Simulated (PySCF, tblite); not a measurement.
# C2H2N2: diradical character, part 2 of 4

tblite 0.8.0 and PySCF 2.14.0. Atoms count from 0. The steps go on from the part before.

## (9) Diradical character: CAM-B3LYP/def2-SVP, geometry of multiplicity 3

The job: settings as JSON, then the geometry in Å.

```
{"job": {"kind": "bs", "xc": "CAM-B3LYP", "basis": "def2-SVP", "rks": true, "grid": 1}, "charge": 0, "high_spin_multiplicity": 3}
C      0.121593    -0.281745    -0.307957
N     -0.976971     0.204916     0.334664
N      1.386403    -0.177131    -0.000487
C      2.575381    -0.160234     0.154413
H     -1.498170     0.917640    -0.172588
H     -1.602089    -0.499565     0.721805
```

With the program's defaults for keys left out, this is: CAM-B3LYP/def2-SVP high-spin, broken-symmetry and restricted single points, gas phase.

Standard output:

```text
high-spin state, multiplicity 3
final grid: 25544 points
cycle   1  E = -186.5120943610  dE = -2.186e-02  |g| = 4.824e-02  |ddm| = 3.302e-01
cycle   2  E = -186.5147326873  dE = -2.638e-03  |g| = 2.507e-02  |ddm| = 1.069e-01
cycle   3  E = -186.5153390894  dE = -6.064e-04  |g| = 1.217e-02  |ddm| = 3.428e-02
cycle   4  E = -186.5156014144  dE = -2.623e-04  |g| = 9.109e-03  |ddm| = 2.960e-02
cycle   5  E = -186.5156710417  dE = -6.963e-05  |g| = 2.743e-03  |ddm| = 1.430e-02
cycle   6  E = -186.5156798988  dE = -8.857e-06  |g| = 1.697e-03  |ddm| = 5.510e-03
cycle   7  E = -186.5156835100  dE = -3.611e-06  |g| = 5.372e-04  |ddm| = 3.387e-03
cycle   8  E = -186.5156843577  dE = -8.478e-07  |g| = 1.650e-04  |ddm| = 2.084e-03
cycle   9  E = -186.5156844557  dE = -9.800e-08  |g| = 5.594e-05  |ddm| = 8.427e-04
cycle  10  E = -186.5156844597  dE = -3.904e-09  |g| = 4.131e-05  |ddm| = 1.246e-04
converged SCF energy = -186.5156844597

broken-symmetry state, M_S = 0, start: spins of the second site flipped
final grid: 25544 points
cycle   1  E = -186.4989851037  dE = -4.843e-03  |g| = 2.222e-02  |ddm| = 1.193e-01
cycle   2  E = -186.4996927072  dE = -7.076e-04  |g| = 1.234e-02  |ddm| = 4.722e-02
cycle   3  E = -186.4998618653  dE = -1.692e-04  |g| = 1.073e-02  |ddm| = 2.066e-02
cycle   4  E = -186.4999729457  dE = -1.111e-04  |g| = 2.710e-03  |ddm| = 1.912e-02
cycle   5  E = -186.4999813231  dE = -8.377e-06  |g| = 2.285e-03  |ddm| = 5.978e-03
cycle   6  E = -186.4999861443  dE = -4.821e-06  |g| = 4.402e-04  |ddm| = 3.880e-03
cycle   7  E = -186.4999866782  dE = -5.339e-07  |g| = 2.621e-04  |ddm| = 1.511e-03
cycle   8  E = -186.4999869184  dE = -2.403e-07  |g| = 1.545e-04  |ddm| = 1.215e-03
cycle   9  E = -186.4999869714  dE = -5.296e-08  |g| = 6.586e-05  |ddm| = 5.017e-04
cycle  10  E = -186.4999869953  dE = -2.389e-08  |g| = 4.727e-05  |ddm| = 3.431e-04
cycle  11  E = -186.4999870164  dE = -2.114e-08  |g| = 4.362e-05  |ddm| = 3.438e-04
cycle  12  E = -186.4999870323  dE = -1.590e-08  |g| = 4.325e-05  |ddm| = 2.654e-04
cycle  13  E = -186.4999870527  dE = -2.040e-08  |g| = 4.316e-05  |ddm| = 3.419e-04
cycle  14  E = -186.4999870775  dE = -2.475e-08  |g| = 4.309e-05  |ddm| = 4.155e-04
cycle  15  E = -186.4999871186  dE = -4.110e-08  |g| = 4.299e-05  |ddm| = 6.916e-04
cycle  16  E = -186.4999873104  dE = -1.919e-07  |g| = 4.269e-05  |ddm| = 3.254e-03
cycle  17  E = -186.4999880163  dE = -7.059e-07  |g| = 4.301e-05  |ddm| = 1.237e-02
cycle  18  E = -186.4999884284  dE = -4.121e-07  |g| = 4.455e-05  |ddm| = 7.548e-03
cycle  19  E = -186.4999884200  dE =  8.424e-09  |g| = 4.305e-05  |ddm| = 1.598e-04
converged SCF energy = -186.4999884200

<S^2> high spin = 2.0286, broken symmetry = 1.0190
E(HS) - E(BS) = -3444.88 cm-1
J_noodleman = 3444.88 cm-1
J_unprojected = 1722.44 cm-1
J_yamaguchi = 3411.91 cm-1

restricted closed-shell singlet
final grid: 25544 points
cycle   1  E = -186.4599630408  dE = -2.865e-03  |g| = 2.257e-01  |ddm| = 5.734e-01
cycle   2  E = -186.4477137620  dE =  1.225e-02  |g| = 3.106e-01  |ddm| = 5.302e-01
cycle   3  E = -186.4733598684  dE = -2.565e-02  |g| = 2.864e-02  |ddm| = 3.143e-01
cycle   4  E = -186.4735382669  dE = -1.784e-04  |g| = 9.872e-03  |ddm| = 2.667e-02
cycle   5  E = -186.4735715978  dE = -3.333e-05  |g| = 3.315e-03  |ddm| = 1.331e-02
cycle   6  E = -186.4735780425  dE = -6.445e-06  |g| = 1.238e-03  |ddm| = 7.601e-03
cycle   7  E = -186.4735790538  dE = -1.011e-06  |g| = 4.584e-04  |ddm| = 3.191e-03
cycle   8  E = -186.4735792116  dE = -1.578e-07  |g| = 1.000e-04  |ddm| = 1.876e-03
cycle   9  E = -186.4735792326  dE = -2.102e-08  |g| = 6.053e-05  |ddm| = 5.365e-04
cycle  10  E = -186.4735792486  dE = -1.604e-08  |g| = 5.044e-05  |ddm| = 4.763e-04
cycle  11  E = -186.4735792673  dE = -1.868e-08  |g| = 4.378e-05  |ddm| = 6.076e-04
cycle  12  E = -186.4735793136  dE = -4.623e-08  |g| = 2.390e-05  |ddm| = 2.322e-03
cycle  13  E = -186.4735793213  dE = -7.721e-09  |g| = 1.438e-05  |ddm| = 1.017e-03
converged SCF energy = -186.4735793213
```

Run time: 8.6 s. Hardware: 1 thread of Arm Neoverse N1, shared host; peak memory 0.29 GiB.

In short:

```tsv
quantity	value
J (Yamaguchi)	3412 cm⁻¹
low less high spin, projected	19.8 kcal/mol
closed shell less high spin (no spin gap: the broken-symmetry state lies far lower)	26.4 kcal/mol
```

## (10) Diradical character: r2SCAN/def2-SVP, geometry of multiplicity 3

The job: settings as JSON, then the geometry in Å.

```
{"job": {"kind": "bs", "xc": "r2SCAN", "basis": "def2-SVP", "rks": true, "grid": 2}, "charge": 0, "high_spin_multiplicity": 3}
C      0.121593    -0.281745    -0.307957
N     -0.976971     0.204916     0.334664
N      1.386403    -0.177131    -0.000487
C      2.575381    -0.160234     0.154413
H     -1.498170     0.917640    -0.172588
H     -1.602089    -0.499565     0.721805
```

With the program's defaults for keys left out, this is: r2SCAN/def2-SVP high-spin, broken-symmetry and restricted single points, gas phase.

Standard output:

```text
high-spin state, multiplicity 3
final grid: 55144 points
cycle   1  E = -186.5033400365  dE = -2.230e-02  |g| = 6.205e-02  |ddm| = 3.740e-01
cycle   2  E = -186.5014441844  dE =  1.896e-03  |g| = 9.195e-02  |ddm| = 2.175e-01
cycle   3  E = -186.5060801742  dE = -4.636e-03  |g| = 3.690e-02  |ddm| = 1.328e-01
cycle   4  E = -186.5067780566  dE = -6.979e-04  |g| = 1.230e-02  |ddm| = 3.618e-02
cycle   5  E = -186.5068603017  dE = -8.225e-05  |g| = 8.125e-03  |ddm| = 1.857e-02
cycle   6  E = -186.5069050649  dE = -4.476e-05  |g| = 9.647e-04  |ddm| = 1.136e-02
cycle   7  E = -186.5069062449  dE = -1.180e-06  |g| = 5.197e-04  |ddm| = 2.330e-03
cycle   8  E = -186.5069064611  dE = -2.162e-07  |g| = 4.286e-04  |ddm| = 1.114e-03
cycle   9  E = -186.5069065640  dE = -1.029e-07  |g| = 4.866e-05  |ddm| = 5.028e-04
cycle  10  E = -186.5069065686  dE = -4.610e-09  |g| = 1.030e-05  |ddm| = 1.604e-04
converged SCF energy = -186.5069065686

broken-symmetry state, M_S = 0, start: spins of the second site flipped
final grid: 55144 points
cycle   1  E = -186.4908438044  dE = -6.654e-03  |g| = 3.044e-02  |ddm| = 2.007e-01
cycle   2  E = -186.4905784375  dE =  2.654e-04  |g| = 4.577e-02  |ddm| = 7.000e-02
cycle   3  E = -186.4915430729  dE = -9.646e-04  |g| = 7.570e-03  |ddm| = 4.083e-02
cycle   4  E = -186.4915285624  dE =  1.451e-05  |g| = 1.096e-02  |ddm| = 1.772e-02
cycle   5  E = -186.4915977023  dE = -6.914e-05  |g| = 1.185e-03  |ddm| = 1.164e-02
cycle   6  E = -186.4915985965  dE = -8.942e-07  |g| = 7.679e-04  |ddm| = 2.168e-03
cycle   7  E = -186.4915989696  dE = -3.732e-07  |g| = 3.371e-04  |ddm| = 1.216e-03
cycle   8  E = -186.4915991901  dE = -2.205e-07  |g| = 1.606e-04  |ddm| = 1.199e-03
cycle   9  E = -186.4915993908  dE = -2.006e-07  |g| = 1.567e-04  |ddm| = 1.559e-03
cycle  10  E = -186.4915995328  dE = -1.421e-07  |g| = 1.438e-04  |ddm| = 1.081e-03
cycle  11  E = -186.4916000356  dE = -5.027e-07  |g| = 1.330e-04  |ddm| = 4.251e-03
cycle  12  E = -186.4916011077  dE = -1.072e-06  |g| = 9.492e-05  |ddm| = 1.136e-02
cycle  13  E = -186.4916019083  dE = -8.006e-07  |g| = 5.668e-05  |ddm| = 1.552e-02
cycle  14  E = -186.4916019918  dE = -8.349e-08  |g| = 5.282e-05  |ddm| = 4.071e-03
cycle  15  E = -186.4916020139  dE = -2.216e-08  |g| = 3.184e-05  |ddm| = 1.982e-03
cycle  16  E = -186.4916020228  dE = -8.862e-09  |g| = 1.315e-05  |ddm| = 1.814e-03
converged SCF energy = -186.4916020228

<S^2> high spin = 2.0291, broken symmetry = 1.0188
E(HS) - E(BS) = -3358.96 cm-1
J_noodleman = 3358.96 cm-1
J_unprojected = 1679.48 cm-1
J_yamaguchi = 3324.82 cm-1

restricted closed-shell singlet
final grid: 55144 points
cycle   1  E = -186.1919164217  dE =  2.463e-01  |g| = 8.783e-01  |ddm| = 2.557e+00
cycle   2  E = -183.4193224536  dE =  2.773e+00  |g| = 2.569e+00  |ddm| = 3.733e+00
cycle   3  E = -186.3595658587  dE = -2.940e+00  |g| = 6.375e-01  |ddm| = 3.302e+00
cycle   4  E = -186.4278691163  dE = -6.830e-02  |g| = 2.966e-01  |ddm| = 6.862e-01
cycle   5  E = -186.3834466008  dE =  4.442e-02  |g| = 4.024e-01  |ddm| = 2.557e+00
cycle   6  E = -186.4477181040  dE = -6.427e-02  |g| = 1.670e-01  |ddm| = 2.534e+00
cycle   7  E = -186.4509955454  dE = -3.277e-03  |g| = 1.181e-01  |ddm| = 1.041e-01
cycle   8  E = -186.3837377293  dE =  6.726e-02  |g| = 3.954e-01  |ddm| = 2.533e+00
cycle   9  E = -186.3847917817  dE = -1.054e-03  |g| = 3.905e-01  |ddm| = 2.464e-01
cycle  10  E = -186.3797334161  dE =  5.058e-03  |g| = 4.119e-01  |ddm| = 2.060e-01
cycle  11  E = -186.3813118393  dE = -1.578e-03  |g| = 4.059e-01  |ddm| = 2.765e-02
cycle  12  E = -186.4465180543  dE = -6.521e-02  |g| = 1.759e-01  |ddm| = 2.526e+00
cycle  13  E = -186.4435560050  dE =  2.962e-03  |g| = 2.048e-01  |ddm| = 5.068e-02
cycle  14  E = -186.3574197938  dE =  8.614e-02  |g| = 4.833e-01  |ddm| = 2.517e+00
cycle  15  E = -186.3816116561  dE = -2.419e-02  |g| = 3.947e-01  |ddm| = 9.707e-02
cycle  16  E = -186.4303653277  dE = -4.875e-02  |g| = 2.853e-01  |ddm| = 2.532e+00
cycle  17  E = -186.4294426721  dE =  9.227e-04  |g| = 2.919e-01  |ddm| = 1.919e-02
cycle  18  E = -186.4463663799  dE = -1.692e-02  |g| = 1.653e-01  |ddm| = 2.608e-01
cycle  19  E = -186.4015993712  dE =  4.477e-02  |g| = 3.380e-01  |ddm| = 2.396e+00
cycle  20  E = -186.3968816180  dE =  4.718e-03  |g| = 3.526e-01  |ddm| = 2.050e-01
cycle  21  E = -186.3771349012  dE =  1.975e-02  |g| = 4.215e-01  |ddm| = 6.040e-01
cycle  22  E = -186.4508311477  dE = -7.370e-02  |g| = 9.448e-02  |ddm| = 2.256e+00
cycle  23  E = -186.4142553036  dE =  3.658e-02  |g| = 2.855e-01  |ddm| = 2.469e+00
cycle  24  E = -186.4331459804  dE = -1.889e-02  |g| = 1.968e-01  |ddm| = 5.725e-01
cycle  25  E = -186.4123608716  dE =  2.079e-02  |g| = 2.940e-01  |ddm| = 7.378e-01
cycle  26  E = -186.4527692864  dE = -4.041e-02  |g| = 9.439e-02  |ddm| = 2.224e+00
cycle  27  E = -186.4530661593  dE = -2.969e-04  |g| = 8.759e-02  |ddm| = 2.138e-01
cycle  28  E = -186.4509261153  dE =  2.140e-03  |g| = 9.157e-02  |ddm| = 6.896e-01
cycle  29  E = -186.4506422257  dE =  2.839e-04  |g| = 9.321e-02  |ddm| = 4.022e-02
cycle  30  E = -186.4467093588  dE =  3.933e-03  |g| = 1.170e-01  |ddm| = 3.945e-01
cycle  31  E = -186.4485302252  dE = -1.821e-03  |g| = 1.042e-01  |ddm| = 1.375e-01
cycle  32  E = -186.4483997148  dE =  1.305e-04  |g| = 1.103e-01  |ddm| = 2.040e+00
cycle  33  E = -186.3974321578  dE =  5.097e-02  |g| = 3.423e-01  |ddm| = 1.988e+00
cycle  34  E = -186.3972931519  dE =  1.390e-04  |g| = 3.428e-01  |ddm| = 5.881e-03
cycle  35  E = -186.4368705929  dE = -3.958e-02  |g| = 1.743e-01  |ddm| = 1.454e+00
SCF not converged, last energy = -186.4368705929
restart with level shift 0.3
final grid: 55144 points
cycle   1  E = -186.4484477281  dE = -1.023e-02  |g| = 1.581e-01  |ddm| = 4.237e-01
cycle   2  E = -186.4491610365  dE = -7.133e-04  |g| = 1.549e-01  |ddm| = 2.618e-01
cycle   3  E = -186.4546476328  dE = -5.487e-03  |g| = 4.636e-02  |ddm| = 1.018e-01
cycle   4  E = -186.4553853431  dE = -7.377e-04  |g| = 1.188e-02  |ddm| = 5.295e-02
cycle   5  E = -186.4554745244  dE = -8.918e-05  |g| = 4.965e-03  |ddm| = 2.551e-02
cycle   6  E = -186.4554960886  dE = -2.156e-05  |g| = 2.278e-03  |ddm| = 1.466e-02
cycle   7  E = -186.4555033976  dE = -7.309e-06  |g| = 1.529e-03  |ddm| = 8.798e-03
cycle   8  E = -186.4555059438  dE = -2.546e-06  |g| = 1.414e-03  |ddm| = 5.401e-03
cycle   9  E = -186.4555072789  dE = -1.335e-06  |g| = 9.850e-04  |ddm| = 3.331e-03
cycle  10  E = -186.4555078779  dE = -5.990e-07  |g| = 6.851e-04  |ddm| = 2.138e-03
...
cycle  45  E = -186.4555088640  dE = -1.324e-08  |g| = 6.210e-05  |ddm| = 2.636e-04
cycle  46  E = -186.4555088516  dE =  1.242e-08  |g| = 2.684e-04  |ddm| = 2.654e-04
cycle  47  E = -186.4555088598  dE = -8.243e-09  |g| = 2.438e-04  |ddm| = 1.462e-04
cycle  48  E = -186.4555088747  dE = -1.484e-08  |g| = 1.839e-04  |ddm| = 1.790e-04
cycle  49  E = -186.4555088620  dE =  1.266e-08  |g| = 3.113e-04  |ddm| = 1.551e-04
cycle  50  E = -186.4555088745  dE = -1.247e-08  |g| = 2.619e-04  |ddm| = 1.337e-04
cycle  51  E = -186.4555089004  dE = -2.592e-08  |g| = 1.096e-04  |ddm| = 2.618e-04
cycle  52  E = -186.4555089147  dE = -1.436e-08  |g| = 6.253e-05  |ddm| = 2.775e-04
cycle  53  E = -186.4555089252  dE = -1.047e-08  |g| = 6.029e-05  |ddm| = 2.401e-04
cycle  54  E = -186.4555089334  dE = -8.183e-09  |g| = 6.926e-05  |ddm| = 2.048e-04
level shift removed, Fock matrix diagonalised once more
converged SCF energy = -186.4555089334
```

Run time: 53 s. Hardware: 1 thread of Arm Neoverse N1, shared host; peak memory 0.32 GiB.

From this job:

```tsv
quantity	value
J (Yamaguchi)	3325 cm⁻¹
low less high spin, projected	19.3 kcal/mol
closed shell less high spin (no spin gap: the broken-symmetry state lies far lower)	32.3 kcal/mol
```

## (11) Diradical character: CASSCF and SC-NEVPT2/def2-SVP (4,4) in tetrahydrofuran, geometry of multiplicity 3

The job: settings as JSON, then the geometry in Å.

```
{"job": {"kind": "cas", "basis": "def2-SVP", "active": "natural", "max": 4, "thr": 0.006, "orbitals": "average", "solvent": "tetrahydrofuran", "fc": false}, "charge": 0, "high_spin_multiplicity": 3}
C      0.121593    -0.281745    -0.307957
N     -0.976971     0.204916     0.334664
N      1.386403    -0.177131    -0.000487
C      2.575381    -0.160234     0.154413
H     -1.498170     0.917640    -0.172588
H     -1.602089    -0.499565     0.721805
```

Level: CASSCF and SC-NEVPT2/def2-SVP spin states, IEF-PCM tetrahydrofuran.

Standard output:

```text
start orbitals: natural orbitals of the high-spin HF determinant (converged)
active space: 4 electrons in 4 orbitals, 12 closed; orbitals optimised for multiplicities 3 1
macro   0  E = -185.5171741731  dE =  0.000e+00  |g| = 1.607e-01
macro   1  E = -185.5214467166  dE = -4.273e-03  |g| = 4.052e-02
macro   2  E = -185.5220498380  dE = -6.031e-04  |g| = 1.772e-02
macro   3  E = -185.5220979133  dE = -4.808e-05  |g| = 7.337e-03
macro   4  E = -185.5221103377  dE = -1.242e-05  |g| = 3.110e-03
macro   5  E = -185.5221141820  dE = -3.844e-06  |g| = 2.447e-03
macro   6  E = -185.5221391610  dE = -2.498e-05  |g| = 1.045e-02
macro   7  E = -185.5166307216  step rejected
macro   8  E = -185.5220397062  step rejected
macro   9  E = -185.5221697457  dE = -3.058e-05  |g| = 2.473e-02
macro  10  E = -185.5221750736  dE = -5.328e-06  |g| = 4.677e-02
macro  11  E = -185.5222170916  dE = -4.202e-05  |g| = 3.974e-02
macro  12  E = -185.5223182211  dE = -1.011e-04  |g| = 4.047e-02
macro  13  E = -185.5230864126  dE = -7.682e-04  |g| = 9.253e-02
macro  14  E = -185.5237397043  dE = -6.533e-04  |g| = 6.421e-02
macro  15  E = -185.5245648154  dE = -8.251e-04  |g| = 5.616e-02
macro  16  E = -185.5254769552  dE = -9.121e-04  |g| = 2.887e-02
macro  17  E = -185.5256909891  dE = -2.140e-04  |g| = 1.337e-02
macro  18  E = -185.5257758462  dE = -8.486e-05  |g| = 6.128e-03
macro  19  E = -185.5257859479  dE = -1.010e-05  |g| = 3.504e-03
macro  20  E = -185.5257907198  dE = -4.772e-06  |g| = 1.194e-03
macro  21  E = -185.5257924125  dE = -1.693e-06  |g| = 1.178e-03
macro  22  E = -185.5257951294  dE = -2.717e-06  |g| = 1.574e-03
macro  23  E = -185.5257973467  dE = -2.217e-06  |g| = 1.654e-03
macro  24  E = -185.5257995567  dE = -2.210e-06  |g| = 1.350e-03
macro  25  E = -185.5258009813  dE = -1.425e-06  |g| = 9.211e-04
macro  26  E = -185.5258018132  dE = -8.319e-07  |g| = 6.703e-04
macro  27  E = -185.5258022639  dE = -4.507e-07  |g| = 5.674e-04
macro  28  E = -185.5258025087  dE = -2.447e-07  |g| = 4.138e-04
macro  29  E = -185.5258025987  dE = -9.003e-08  |g| = 2.255e-04
CASSCF converged, mean energy = -185.5258025987
2S+1 = 3  root 0  E(CAS) = -185.54375035  E(NEVPT2) = -186.06130043  occupations 1.943 1.000 0.999 0.058
2S+1 = 3  root 1  E(CAS) = -185.32062935  E(NEVPT2) = -185.85013786  occupations 1.495 1.090 0.918 0.496
2S+1 = 1  root 0  E(CAS) = -185.50785485  E(NEVPT2) = -186.02642798  occupations 1.945 1.686 0.311 0.058
2S+1 = 1  root 1  E(CAS) = -185.45719003  E(NEVPT2) = -186.01153017  occupations 1.958 1.012 0.984 0.046
2S+1 = 1  root 2  E(CAS) = -185.38690387  E(NEVPT2) = -185.95751654  occupations 1.942 1.648 0.346 0.063
D(spin-spin) = 0.5720 cm-1, E/D = 0.171
D(spin-orbit) = 0.0403 cm-1, D(total) = 0.6123 cm-1, E/D = 0.160
```

It took 3 s on 1 thread of Arm Neoverse N1, shared host; peak memory 0.32 GiB.

The solvent's field is frozen at that of the high-spin determinant; only differences between these total energies have meaning.

Key values:

```tsv
quantity	value
J (CASSCF)	3939 cm⁻¹
J (NEVPT2)	3827 cm⁻¹
low less high spin (NEVPT2)	21.9 kcal/mol
diradical index y0	0.31
zero-field D	0.612 cm⁻¹
```

## (12) Diradical character: CASSCF and SC-NEVPT2/cc-pVDZ (2,2), geometry of multiplicity 3

The job: settings as JSON, then the geometry in Å.

```
{"job": {"kind": "cas", "basis": "cc-pVDZ", "active": "magnetic", "x2c": false, "fc": false, "conv": 5e-05}, "charge": 0, "high_spin_multiplicity": 3}
C      0.121593    -0.281745    -0.307957
N     -0.976971     0.204916     0.334664
N      1.386403    -0.177131    -0.000487
C      2.575381    -0.160234     0.154413
H     -1.498170     0.917640    -0.172588
H     -1.602089    -0.499565     0.721805
```

Method: CASSCF and SC-NEVPT2/cc-pVDZ spin states, gas phase.

Standard output:

```text
start orbitals: natural orbitals of the high-spin HF determinant (converged)
active space: 2 electrons in 2 orbitals, 13 closed; orbitals optimised for multiplicities 3 1
macro   0  E = -185.6410640984  dE =  0.000e+00  |g| = 1.986e-01
macro   1  E = -185.6477072292  dE = -6.643e-03  |g| = 6.987e-02
macro   2  E = -185.6492237509  dE = -1.517e-03  |g| = 4.526e-02
macro   3  E = -185.6495375761  dE = -3.138e-04  |g| = 2.065e-02
macro   4  E = -185.6496319920  dE = -9.442e-05  |g| = 1.085e-02
macro   5  E = -185.6496456397  dE = -1.365e-05  |g| = 5.029e-03
macro   6  E = -185.6496478897  dE = -2.250e-06  |g| = 1.143e-03
macro   7  E = -185.6496481650  dE = -2.753e-07  |g| = 3.668e-04
macro   8  E = -185.6496482012  dE = -3.619e-08  |g| = 1.896e-04
macro   9  E = -185.6496482119  dE = -1.067e-08  |g| = 8.105e-05
macro  10  E = -185.6496482133  dE = -1.442e-09  |g| = 3.963e-05
CASSCF converged, mean energy = -185.6496482133
2S+1 = 3  root 0  E(CAS) = -185.66638577  E(NEVPT2) = -186.20845381  occupations 1.000 1.000
2S+1 = 1  root 0  E(CAS) = -185.63291066  E(NEVPT2) = -186.17348570  occupations 1.750 0.250
2S+1 = 1  root 1  E(CAS) = -185.58013119  E(NEVPT2) = -186.15611864  occupations 1.002 0.998
2S+1 = 1  root 2  E(CAS) = -185.50248642  E(NEVPT2) = -186.09635829  occupations 1.750 0.250
D(spin-spin) = 0.5492 cm-1, E/D = 0.189
D(spin-orbit) = 0.0416 cm-1, D(total) = 0.5908 cm-1, E/D = 0.176
```

Wall time 2.2 s (1 thread of Arm Neoverse N1, shared host); peak memory 0.32 GiB.

From this job:

```tsv
quantity	value
J (CASSCF)	3673 cm⁻¹
J (NEVPT2)	3837 cm⁻¹
low less high spin (NEVPT2)	21.9 kcal/mol
diradical index y0	0.25
zero-field D	0.591 cm⁻¹
```

[end of part 2 of 4]
